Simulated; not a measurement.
Relaxation of C4H8OS (14 atoms, charge 0, multiplicity 1), to a largest force component of 0.02 eV/Å in at most 40 steps.

Computed with RKS BHLYP/STO-3G.

```xyz
14
Properties=species:S:1:pos:R:3:forces:R:3
C 0.699 -1.912 -0.306 -1.63 2.20 -1.68
C 0.585 -0.481 0.297 1.05 -0.76 1.60
C -0.104 0.499 -0.639 6.43 -0.82 0.28
O -1.413 0.623 -0.460 -8.64 -1.76 -1.21
C -0.711 1.781 -0.189 0.91 2.47 -0.01
S -0.762 2.327 1.474 -0.05 0.68 2.16
H -0.328 -2.241 -0.531 0.51 -0.29 0.05
H 1.252 -1.839 -1.264 -0.10 -0.49 0.77
H 1.143 -2.550 0.408 0.88 -1.19 0.73
H 0.064 -0.544 1.280 0.11 0.18 -0.87
H 1.597 -0.133 0.531 0.04 0.14 -0.13
H 0.347 0.479 -1.615 -0.09 -0.10 -1.31
H -0.805 2.620 -0.913 0.16 -0.60 0.15
H -1.577 1.342 1.955 0.42 0.34 -0.54
```

**Question.** Where does it end, and by what steps?

**Answer.** The forces met the threshold. The force dipped under the threshold on the way, but the program's further checks kept it going. Limits of this set-up: minimal basis. After 12 steps the energy has fallen by 0.857 eV; H14 moved furthest, 0.47 Å. The start is strongly strained (largest force component 9 eV/Å).

```csv
step,energy less start (eV),largest force component (eV/Å),accepted
0,0.0000,8.640,yes
1,-0.7458,2.212,yes
2,-0.8304,0.236,yes
3,-0.8415,0.118,yes
4,-0.8444,0.192,yes
5,-0.8515,0.325,yes
6,-0.8545,0.068,yes
7,-0.8564,0.086,yes
8,-0.8031,1.876,no
9,-0.8569,0.025,yes
10,-0.8572,0.019,yes
11,-0.8572,0.056,yes
12,-0.8573,0.006,yes
```

```xyz
14
Properties=species:S:1:pos:R:3
C 0.635 -1.884 -0.272
C 0.603 -0.459 0.323
C -0.053 0.541 -0.643
O -1.512 0.613 -0.690
C -0.791 1.778 -0.204
S -1.009 2.353 1.483
H -0.379 -2.236 -0.472
H 1.195 -1.897 -1.208
H 1.112 -2.576 0.425
H 0.059 -0.472 1.271
H 1.625 -0.123 0.531
H 0.436 0.579 -1.625
H -0.768 2.628 -0.898
H -1.165 1.126 2.009
```

Whether the end is a true minimum wasn't checked by a vibrational analysis.

Run time: 28 s on 1 thread of Arm Neoverse V2 (shared host), peak memory 0.1 GiB.
